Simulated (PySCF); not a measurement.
# QCISD(T)/STO-6G run of BCl (SMILES [B]Cl)

Aim: the energy change on altering one bond length of BCl at QCISD(T)/STO-6G, from 2 runs. Input form: a Python script.

The calculation is run with PySCF 2.14.0.

12 further runs of the same task are left out: 2 that didn't finish, 10 set aside as unsound or not needed.

## 1. The structure to begin with

The species is BCl (2 atoms), meant as a singlet with charge 0. As SMILES, `[B]Cl`. Geometry: relaxed at GFN2-xTB.

Bond lengths: B1–Cl2 1.579 Å.

## 2. A single-point energy at QCISD(T)/STO-6G

Contents of calc.py:

```python
# BCl
from pyscf import gto, cc

mol = gto.M(
    atom='''
B      0.000000     0.000000     0.000000
Cl     0.000000     0.000000     1.578530
''',
    verbose=4,
    charge=0,
    max_memory=1860,
    basis='sto-6g',
)

calc0 = mol.RHF()
calc0.conv_tol = 1e-10
calc0.kernel()
if not calc0.converged:
    calc0 = calc0.newton().run(calc0.mo_coeff, calc0.mo_occ)

mycc = cc.QCISD(calc0, frozen=6)
mycc.kernel()
e_t = mycc.qcisd_t()
etot = mycc.e_tot + e_t
print('E = %.10f Eh' % etot)
```

Command:

```sh
OMP_NUM_THREADS=1 python calc.py
```

Log:

```text
PySCF version 2.14.0

[INPUT] num. atoms = 2
[INPUT] num. electrons = 22
[INPUT] charge = 0
[INPUT] spin (= nelec alpha-beta = 2S) = 0
[INPUT] symmetry False subgroup None
[INPUT] Mole.unit = angstrom
[INPUT] Symbol           X                Y                Z      unit          X                Y                Z       unit  Magmom
[INPUT]  1 B      0.000000000000   0.000000000000   0.000000000000 AA    0.000000000000   0.000000000000   0.000000000000 Bohr   0.0
[INPUT]  2 Cl     0.000000000000   0.000000000000   1.578530000000 AA    0.000000000000   0.000000000000   2.982989379410 Bohr   0.0

nuclear repulsion = 28.4949053411719
number of shells = 8
number of NR pGTOs = 84
number of NR cGTOs = 14
basis = sto-6g
ecp = {}

******** <class 'pyscf.scf.hf.RHF'> ********
method = RHF
initial guess = minao
damping factor = 0
level_shift factor = 0
DIIS = <class 'pyscf.scf.diis.CDIIS'>
diis_start_cycle = 1
diis_space = 8
diis_damp = 0
SCF conv_tol = 1e-10
SCF conv_tol_grad = None
SCF max_cycles = 50
direct_scf = True
direct_scf_tol = 1e-13
Set gradient conv threshold to 1e-05
Initial guess from minao.
init E= -482.539305093266
  HOMO = -0.173389267469595  LUMO = 0.177697673034806  gap/eV = 9.55356
cycle= 1 E= -482.460951099213  delta_E= 0.0784  |g|= 0.183  |ddm|= 1.73
  HOMO = -0.317226554950724  LUMO = 0.224856369532564  gap/eV = 14.75083
cycle= 2 E= -482.476763590139  delta_E= -0.0158  |g|= 0.0396  |ddm|= 0.512
  HOMO = -0.283487362632828  LUMO = 0.25663888948191  gap/eV = 14.69758
cycle= 3 E= -482.477528832152  delta_E= -0.000765  |g|= 0.00998  |ddm|= 0.0723
  HOMO = -0.284568807690646  LUMO = 0.25627013685028  gap/eV = 14.71698
cycle= 4 E= -482.477613761197  delta_E= -8.49e-05  |g|= 0.00142  |ddm|= 0.049
  HOMO = -0.28453499149472  LUMO = 0.256178299446341  gap/eV = 14.71356
cycle= 5 E= -482.477615521599  delta_E= -1.76e-06  |g|= 0.000227  |ddm|= 0.00612
  HOMO = -0.284593631139621  LUMO = 0.25618908411712  gap/eV = 14.71545
cycle= 6 E= -482.4776155505  delta_E= -2.89e-08  |g|= 1.18e-05  |ddm|= 0.000639
  HOMO = -0.284589129300365  LUMO = 0.256186254580627  gap/eV = 14.71525
cycle= 7 E= -482.477615550621  delta_E= -1.21e-10  |g|= 6.93e-07  |ddm|= 4.06e-05
  HOMO = -0.284589221464838  LUMO = 0.256186329049049  gap/eV = 14.71525
cycle= 8 E= -482.477615550622  delta_E= -3.98e-13  |g|= 1.81e-08  |ddm|= 1.95e-06
  HOMO = -0.284589226296186  LUMO = 0.256186335325927  gap/eV = 14.71525
Extra cycle  E= -482.477615550622  delta_E= -1.14e-13  |g|= 6.29e-09  |ddm|= 3.68e-08
converged SCF energy = -482.477615550622

******** <class 'pyscf.cc.qcisd.QCISD'> ********
QCISD nocc = 5, nmo = 8
frozen orbitals 6
max_cycle = 50
direct = 0
conv_tol = 1e-07
conv_tol_normt = 1e-05
diis_space = 6
diis_start_cycle = 0
diis_start_energy_diff = 1e+09
Init t2, MP2 energy = -482.517154704027  E_corr(MP2) -0.0395391534051231
Init E_corr(QCISD) = -0.0395391534051231
cycle = 1  E_corr(QCISD) = -0.0492230759443486  dE = -0.00968392254  norm(t1,t2) = 0.0686742
cycle = 2  E_corr(QCISD) = -0.0556262995294248  dE = -0.00640322359  norm(t1,t2) = 0.0358171
cycle = 3  E_corr(QCISD) = -0.061358335483789  dE = -0.00573203595  norm(t1,t2) = 0.0203843
cycle = 4  E_corr(QCISD) = -0.0618231706180909  dE = -0.000464835134  norm(t1,t2) = 0.00350237
cycle = 5  E_corr(QCISD) = -0.0616363919516458  dE = 0.000186778666  norm(t1,t2) = 0.00122945
cycle = 6  E_corr(QCISD) = -0.0616672052356784  dE = -3.0813284e-05  norm(t1,t2) = 0.000218411
cycle = 7  E_corr(QCISD) = -0.0616490868625455  dE = 1.81183731e-05  norm(t1,t2) = 4.79068e-05
cycle = 8  E_corr(QCISD) = -0.0616538088293173  dE = -4.72196677e-06  norm(t1,t2) = 1.6575e-05
cycle = 9  E_corr(QCISD) = -0.0616537270253953  dE = 8.18039219e-08  norm(t1,t2) = 9.42279e-07
QCISD converged
E(QCISD) = -482.5392692776473  E_corr = -0.06165372702539533
QCISD(T) correction = -0.00198674819625965
E = -482.5412560258 Eh
```

Wall time 0.89 s (1 thread of Arm Neoverse V1, shared host); peak memory 0.12 GiB.

## 3. The distorted shape

Contents of input.py:

```python
from pyscf import gto, cc

mol = gto.M(
    atom=[
    ('B', (0.000000, 0.000000, -1.262870)),
    ('Cl', (0.000000, 0.000000, 1.578530)),
],
    max_memory=1860,
    basis='sto-6g',
    verbose=4,
)

mf = mol.RHF()
mf.conv_tol = 1e-10
mf.kernel()
if not mf.converged:
    mf = mf.newton().run(mf.mo_coeff, mf.mo_occ)

mycc = cc.QCISD(mf, frozen=6)
mycc.kernel()
e_t = mycc.qcisd_t()
energy = mycc.e_tot + e_t
print(f'total energy: {energy:.8f} hartree')
```

Command:

```sh
OMP_NUM_THREADS=1 python input.py
```

Log:

```text
PySCF version 2.14.0

[INPUT] num. atoms = 2
[INPUT] num. electrons = 22
[INPUT] charge = 0
[INPUT] spin (= nelec alpha-beta = 2S) = 0
[INPUT] symmetry False subgroup None
[INPUT] Mole.unit = angstrom
[INPUT] Symbol           X                Y                Z      unit          X                Y                Z       unit  Magmom
[INPUT]  1 B      0.000000000000   0.000000000000  -1.262870000000 AA    0.000000000000   0.000000000000  -2.386478430929 Bohr   0.0
[INPUT]  2 Cl     0.000000000000   0.000000000000   1.578530000000 AA    0.000000000000   0.000000000000   2.982989379410 Bohr   0.0

nuclear repulsion = 15.8302466840994
number of shells = 8
number of NR pGTOs = 84
number of NR cGTOs = 14
basis = sto-6g
ecp = {}

******** <class 'pyscf.scf.hf.RHF'> ********
method = RHF
initial guess = minao
damping factor = 0
level_shift factor = 0
DIIS = <class 'pyscf.scf.diis.CDIIS'>
diis_start_cycle = 1
diis_space = 8
diis_damp = 0
SCF conv_tol = 1e-10
SCF conv_tol_grad = None
SCF max_cycles = 50
direct_scf = True
direct_scf_tol = 1e-13
Set gradient conv threshold to 1e-05
Initial guess from minao.
init E= -481.637967804985
  HOMO = -0.381671855737076  LUMO = 0.169739188765216  gap/eV = 15.00466
cycle= 1 E= -482.283141009323  delta_E= -0.645  |g|= 0.147  |ddm|= 1.01
  HOMO = -0.135048998615605  LUMO = -0.0113991491393557  gap/eV = 3.36468
cycle= 2 E= -482.346829531482  delta_E= -0.0637  |g|= 0.0462  |ddm|= 1.09
  HOMO = -0.238901690406172  LUMO = 0.0928227632335671  gap/eV = 9.02668
cycle= 3 E= -482.349476525559  delta_E= -0.00265  |g|= 0.0206  |ddm|= 0.15
  HOMO = -0.250116884927975  LUMO = 0.103552084240744  gap/eV = 9.62382
cycle= 4 E= -482.350461142306  delta_E= -0.000985  |g|= 0.00802  |ddm|= 0.128
  HOMO = -0.241697949605182  LUMO = 0.0999433097978426  gap/eV = 9.29653
cycle= 5 E= -482.350602097495  delta_E= -0.000141  |g|= 0.00251  |ddm|= 0.0543
  HOMO = -0.24525324875216  LUMO = 0.103617438368444  gap/eV = 9.49325
cycle= 6 E= -482.350611564248  delta_E= -9.47e-06  |g|= 0.000199  |ddm|= 0.0136
  HOMO = -0.245429521513372  LUMO = 0.103836653167443  gap/eV = 9.50402
cycle= 7 E= -482.350611627295  delta_E= -6.3e-08  |g|= 4.9e-05  |ddm|= 0.00147
  HOMO = -0.24543986991667  LUMO = 0.103847283087378  gap/eV = 9.50459
cycle= 8 E= -482.3506116319  delta_E= -4.6e-09  |g|= 8.15e-06  |ddm|= 0.000382
  HOMO = -0.245439616278148  LUMO = 0.103847304743844  gap/eV = 9.50458
cycle= 9 E= -482.350611632036  delta_E= -1.37e-10  |g|= 2.04e-07  |ddm|= 5.5e-05
  HOMO = -0.245439560584663  LUMO = 0.10384725134922  gap/eV = 9.50458
cycle= 10 E= -482.350611632037  delta_E= -2.27e-13  |g|= 5.54e-08  |ddm|= 7.37e-07
  HOMO = -0.245439583998727  LUMO = 0.10384727317312  gap/eV = 9.50458
Extra cycle  E= -482.350611632037  delta_E= -5.68e-14  |g|= 9.99e-09  |ddm|= 2.41e-07
converged SCF energy = -482.350611632037

******** <class 'pyscf.cc.qcisd.QCISD'> ********
QCISD nocc = 5, nmo = 8
frozen orbitals 6
max_cycle = 50
direct = 0
conv_tol = 1e-07
conv_tol_normt = 1e-05
diis_space = 6
diis_start_cycle = 0
diis_start_energy_diff = 1e+09
Init t2, MP2 energy = -482.399135593494  E_corr(MP2) -0.0485239614576962
Init E_corr(QCISD) = -0.0485239614576964
cycle = 1  E_corr(QCISD) = -0.0622645402974459  dE = -0.0137405788  norm(t1,t2) = 0.122282
cycle = 2  E_corr(QCISD) = -0.0763416151267986  dE = -0.0140770748  norm(t1,t2) = 0.0700483
cycle = 3  E_corr(QCISD) = -0.07815487041158  dE = -0.00181325528  norm(t1,t2) = 0.0486308
cycle = 4  E_corr(QCISD) = -0.0863041210436092  dE = -0.00814925063  norm(t1,t2) = 0.0252791
cycle = 5  E_corr(QCISD) = -0.0869431087893238  dE = -0.000638987746  norm(t1,t2) = 0.00863007
cycle = 6  E_corr(QCISD) = -0.0867627964233468  dE = 0.000180312366  norm(t1,t2) = 0.00438454
cycle = 7  E_corr(QCISD) = -0.086844177344782  dE = -8.13809214e-05  norm(t1,t2) = 0.00202204
cycle = 8  E_corr(QCISD) = -0.0868379834441611  dE = 6.19390062e-06  norm(t1,t2) = 0.0019892
cycle = 9  E_corr(QCISD) = -0.0867801331720512  dE = 5.78502721e-05  norm(t1,t2) = 0.00169059
cycle = 10  E_corr(QCISD) = -0.0868258568780449  dE = -4.5723706e-05  norm(t1,t2) = 0.000844959
cycle = 11  E_corr(QCISD) = -0.0868375946436385  dE = -1.17377656e-05  norm(t1,t2) = 0.00069671
cycle = 12  E_corr(QCISD) = -0.0868793398365188  dE = -4.17451929e-05  norm(t1,t2) = 0.000236093
cycle = 13  E_corr(QCISD) = -0.0868916221245251  dE = -1.2282288e-05  norm(t1,t2) = 0.000111057
cycle = 14  E_corr(QCISD) = -0.0868977549401624  dE = -6.13281564e-06  norm(t1,t2) = 3.9245e-05
cycle = 15  E_corr(QCISD) = -0.0868989156547624  dE = -1.1607146e-06  norm(t1,t2) = 1.76793e-05
cycle = 16  E_corr(QCISD) = -0.0869000466074032  dE = -1.13095264e-06  norm(t1,t2) = 1.31729e-05
cycle = 17  E_corr(QCISD) = -0.0869000418679917  dE = 4.7394115e-09  norm(t1,t2) = 2.12345e-06
QCISD converged
E(QCISD) = -482.4375116739046  E_corr = -0.08690004186799173
QCISD(T) correction = -0.00288181335208426
total energy: -482.44039349 hartree
```

It took 0.91 s on 1 thread of Arm Neoverse V1, shared host; peak memory 0.12 GiB.

## 4. Outcome

Level: QCISD(T)/STO-6G, 6 core orbitals frozen.

```
                                                          quantity          value
                                         first shape: total energy  -482.54126 Eh
                 first shape: dipole moment (Hartree–Fock density)         0.53 D
                  first shape: HOMO energy (Hartree–Fock orbitals)       -7.74 eV
                  first shape: LUMO energy (Hartree–Fock orbitals)        6.97 eV
                first shape: HOMO–LUMO gap (Hartree–Fock orbitals)       14.72 eV
          first shape: correlation energy (6 core orbitals frozen)      -63.6 mEh
                                       first shape: (T) correction      -1.99 mEh
                                        first shape: T1 diagnostic          0.014
                                     distorted shape: total energy  -482.44039 Eh
             distorted shape: dipole moment (Hartree–Fock density)         7.37 D
              distorted shape: HOMO energy (Hartree–Fock orbitals)       -6.68 eV
              distorted shape: LUMO energy (Hartree–Fock orbitals)        2.83 eV
            distorted shape: HOMO–LUMO gap (Hartree–Fock orbitals)        9.50 eV
      distorted shape: correlation energy (6 core orbitals frozen)      -89.8 mEh
                                   distorted shape: (T) correction      -2.88 mEh
                                    distorted shape: T1 diagnostic          0.056
energy change with the B1–Cl2 bond stretched from 1.579 to 2.841 Å       2.745 eV
```

What this shows: With the B1–Cl2 bond stretched from 1.579 to 2.841 Å the energy rises by 2.74 eV (63 kcal/mol). The first shape isn't relaxed at this level, so the change isn't measured from a minimum. The minimal basis adds a large error of its own. The triples (first shape) make up 3.1 % of the correlation energy. The T1 diagnostic (distorted shape) of 0.056 is above the customary mark for such species, so a single reference may not serve. The triples (distorted shape) make up 3.2 % of the correlation energy.
